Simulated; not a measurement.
Born–Oppenheimer molecular dynamics of FH5Si2 (8 atoms, charge 0, multiplicity 1). It goes on from the last frame of an earlier run, with new velocities.

Computed with RKS BLYP-D4/def2-SVP.

```json
{
  "ensemble": "NVE (velocity Verlet)",
  "time step": "0.5 fs",
  "steps asked": "150",
  "starting velocities drawn for": "300 K",
  "seed": "177504"
}
```

Frames 5 fs apart, positions in Å, forces in eV/Å.

Velocities at 5 fs (Å/ps):

```
Si 0.11 1.76 -0.84
F -0.58 -0.36 1.14
H 18.82 2.03 -0.39
H 10.60 -4.08 -0.24
Si -0.56 -2.13 1.33
H 16.66 -3.43 -12.90
H -19.58 12.60 -13.62
H -3.20 10.11 -8.00
```

```xyz
8
Properties=species:S:1:pos:R:3:forces:R:3 time_fs=5 energy_less_start_eV=0.120 T=146
Si 0.034 0.029 0.031 -1.12 0.76 -0.23
F 0.618 -0.155 1.541 0.17 -0.17 0.53
H 1.124 0.527 -0.820 0.53 -0.14 -0.40
H -0.954 1.218 0.016 0.23 -0.55 0.15
Si -1.105 -1.890 -0.778 -0.06 -0.57 0.79
H -2.411 -2.208 0.042 1.06 0.04 -0.38
H -1.587 -1.498 -2.098 -0.24 0.26 -0.78
H -0.127 -3.063 -1.012 -0.57 0.36 0.32
8
Properties=species:S:1:pos:R:3:forces:R:3 time_fs=10 energy_less_start_eV=0.134 T=128
Si 0.033 0.040 0.025 0.84 -0.14 -0.47
F 0.615 -0.158 1.550 -0.01 -0.11 0.17
H 1.234 0.504 -0.839 -0.56 -0.43 0.26
H -0.901 1.168 0.030 -0.53 0.49 0.07
Si -1.107 -1.900 -0.772 0.48 1.61 -1.92
H -2.270 -2.238 -0.022 -1.04 -0.47 0.98
H -1.678 -1.430 -2.175 0.47 -0.31 0.89
H -0.183 -3.002 -1.022 0.34 -0.64 0.01
8
Properties=species:S:1:pos:R:3:forces:R:3 time_fs=15 energy_less_start_eV=-0.027 T=334
Si 0.036 0.051 0.017 0.09 -0.28 0.53
F 0.613 -0.162 1.560 -0.18 -0.01 -0.30
H 1.242 0.393 -0.819 -0.18 -0.02 -0.10
H -0.939 1.195 0.059 0.06 0.01 -0.08
Si -1.108 -1.899 -0.779 -0.19 0.32 0.02
H -2.276 -2.349 0.082 0.31 0.15 -0.08
H -1.681 -1.422 -2.092 0.04 -0.13 0.01
H -0.188 -3.055 -1.021 0.04 -0.04 0.00
8
Properties=species:S:1:pos:R:3:forces:R:3 time_fs=20 energy_less_start_eV=0.141 T=120
Si 0.040 0.059 0.012 -0.88 -0.38 1.22
F 0.609 -0.167 1.567 -0.24 0.09 -0.57
H 1.219 0.277 -0.826 0.43 0.34 -0.47
H -0.968 1.230 0.070 0.57 -0.42 -0.17
Si -1.108 -1.896 -0.786 0.16 -1.08 1.76
H -2.246 -2.433 0.189 0.83 0.58 -0.74
H -1.686 -1.437 -2.026 -0.53 0.18 -1.04
H -0.182 -3.118 -1.021 -0.35 0.69 0.02
8
Properties=species:S:1:pos:R:3:forces:R:3 time_fs=25 energy_less_start_eV=0.112 T=156
Si 0.039 0.063 0.017 0.82 -1.25 0.00
F 0.602 -0.170 1.567 -0.16 0.11 -0.49
H 1.257 0.232 -0.913 -0.51 0.22 0.41
H -0.890 1.197 0.044 -0.24 0.57 -0.08
Si -1.107 -1.899 -0.781 0.24 1.25 -1.17
H -2.067 -2.404 0.162 -1.02 -0.20 0.73
H -1.777 -1.433 -2.129 0.34 -0.40 0.85
H -0.232 -3.054 -1.022 0.52 -0.29 -0.26
8
Properties=species:S:1:pos:R:3:forces:R:3 time_fs=30 energy_less_start_eV=-0.017 T=322
Si 0.043 0.058 0.022 0.06 -0.58 -0.40
F 0.592 -0.172 1.561 -0.01 0.05 -0.16
H 1.206 0.242 -0.928 -0.05 0.16 0.25
H -0.842 1.263 -0.001 -0.02 0.08 0.05
Si -1.105 -1.894 -0.783 -0.11 0.39 0.02
H -2.063 -2.396 0.254 -0.18 0.06 -0.07
H -1.811 -1.506 -2.081 0.09 -0.11 0.37
H -0.185 -3.029 -1.074 0.23 -0.04 -0.07
8
Properties=species:S:1:pos:R:3:forces:R:3 time_fs=35 energy_less_start_eV=0.142 T=119
Si 0.046 0.048 0.024 -1.12 0.50 -0.37
F 0.583 -0.173 1.553 0.11 -0.08 0.23
H 1.156 0.291 -0.895 0.74 0.09 -0.30
H -0.802 1.347 -0.034 0.26 -0.69 0.17
Si -1.103 -1.885 -0.785 0.37 -1.05 1.95
H -2.116 -2.383 0.343 0.81 0.30 -0.93
H -1.842 -1.597 -1.981 -0.67 0.37 -1.05
H -0.090 -3.011 -1.139 -0.50 0.56 0.30
8
Properties=species:S:1:pos:R:3:forces:R:3 time_fs=40 energy_less_start_eV=0.077 T=201
Si 0.043 0.042 0.022 0.57 0.24 -1.22
F 0.575 -0.175 1.548 0.13 -0.21 0.46
H 1.236 0.353 -0.900 -0.27 -0.30 0.38
H -0.723 1.303 -0.030 -0.48 0.26 0.13
Si -1.099 -1.883 -0.774 -0.24 0.81 -1.14
H -2.020 -2.318 0.258 -0.49 -0.48 0.69
H -1.975 -1.623 -2.040 0.58 0.05 0.66
H -0.085 -2.892 -1.147 0.20 -0.38 0.04
8
Properties=species:S:1:pos:R:3:forces:R:3 time_fs=45 energy_less_start_eV=0.028 T=264
Si 0.043 0.037 0.011 0.59 0.49 -0.55
F 0.569 -0.180 1.548 0.02 -0.26 0.28
H 1.276 0.353 -0.837 -0.29 -0.25 0.14
H -0.741 1.297 0.004 -0.38 0.16 0.00
Si -1.097 -1.876 -0.770 -0.48 0.53 -0.56
H -2.005 -2.348 0.296 -0.12 -0.29 0.34
H -2.002 -1.629 -1.990 0.47 0.07 0.39
H -0.048 -2.846 -1.141 0.18 -0.45 -0.03
8
Properties=species:S:1:pos:R:3:forces:R:3 time_fs=50 energy_less_start_eV=0.161 T=94
Si 0.048 0.037 -0.004 -0.79 0.92 0.89
F 0.562 -0.188 1.552 -0.15 -0.19 -0.10
H 1.270 0.301 -0.755 0.54 0.14 -0.62
H -0.835 1.317 0.037 0.38 -0.65 -0.17
Si -1.097 -1.865 -0.769 0.62 -1.32 1.95
H -2.016 -2.441 0.406 0.82 0.43 -0.95
H -1.950 -1.611 -1.885 -0.75 0.30 -1.18
H 0.014 -2.887 -1.137 -0.67 0.38 0.15
8
Properties=species:S:1:pos:R:3:forces:R:3 time_fs=55 energy_less_start_eV=0.029 T=263
Si 0.048 0.044 -0.013 0.68 -0.03 0.63
F 0.554 -0.199 1.554 -0.20 -0.07 -0.35
H 1.343 0.270 -0.785 -0.47 0.10 -0.02
H -0.865 1.219 0.034 -0.02 0.28 -0.18
Si -1.093 -1.863 -0.756 -0.09 0.18 -0.77
H -1.873 -2.454 0.341 -0.42 -0.11 0.38
H -2.005 -1.544 -1.967 0.44 -0.18 0.54
H -0.051 -2.867 -1.109 0.07 -0.18 -0.23
8
Properties=species:S:1:pos:R:3:forces:R:3 time_fs=60 energy_less_start_eV=0.065 T=217
Si 0.052 0.051 -0.017 0.76 -0.53 0.42
F 0.544 -0.210 1.553 -0.13 0.08 -0.40
H 1.330 0.266 -0.832 -0.50 0.14 0.17
H -0.894 1.178 -0.009 -0.12 0.58 -0.08
Si -1.090 -1.860 -0.748 -0.10 0.41 -0.92
H -1.815 -2.489 0.351 -0.65 -0.13 0.54
H -1.988 -1.507 -1.963 0.36 -0.22 0.62
H -0.105 -2.884 -1.131 0.38 -0.34 -0.34
```

Of the whole run (75 fs, mean temperature of the second half 192 K): The conserved energy stayed within 0.21 meV per atom of its start (net change 0.095 meV per atom), so the integration is sound. A run of 0.075 ps of so small a system gives no equilibrium averages.

Run time: 4.8 min on 1 thread of Arm Neoverse V1, on a shared host, peak memory 0.12 GiB.
